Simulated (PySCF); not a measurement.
Difluorocyanomethyl, C₂F₂N (doublet state).
Cartesian coordinates in Å at the PBE0-D3(BJ)/def2-SVP level; atoms count from 1:
```xyz
5
C2F2N angstrom
N      2.0516   -0.0201    0.0023
C      0.8792   -0.0081   -0.0028
C     -0.4994    0.0063   -0.0080
F     -1.1956    1.1069   -0.0163
F     -1.2185   -1.0792   -0.0097
```

Identity: `[C](F)(C#N)F` (difluorocyanomethyl).

Computed, not measured: UKS B3LYP, IGLO-III on C F N, non-relativistic, mean-field spin-orbit, GIAO (PySCF). Isolated species at its PBE0-D3(BJ)/def2-SVP geometry, gas phase. The SCF solution wasn't tested for stability.

(1) Match the computed a_iso(13C) values -69.8, +67.5 MHz with the sites C2; C3.

Results:

(1) 
```tsv
site	a_iso (MHz)	ρ(0) (bohr⁻³)	position	distance from C3 (Å)	spin population	largest |T| (MHz)
C2	-69.8	-0.0621	1 bond from C3	1.38	-0.22	21.0
C3	+67.5	+0.0601	largest spin population	0.00	+0.74	141.7
```

ρ(0) is the spin density at the nucleus and T the dipolar tensor; entries for several nuclei are means. The largest Mulliken spin populations are on C3 (+0.74), N1 (+0.41) and C2 (-0.22). The angles at C3 add up to 360.0°, so it is planar.

Time and hardware: the PySCF run behind this (5 atoms in its input) took 9.4 s of wall time on one thread (processor not recorded).
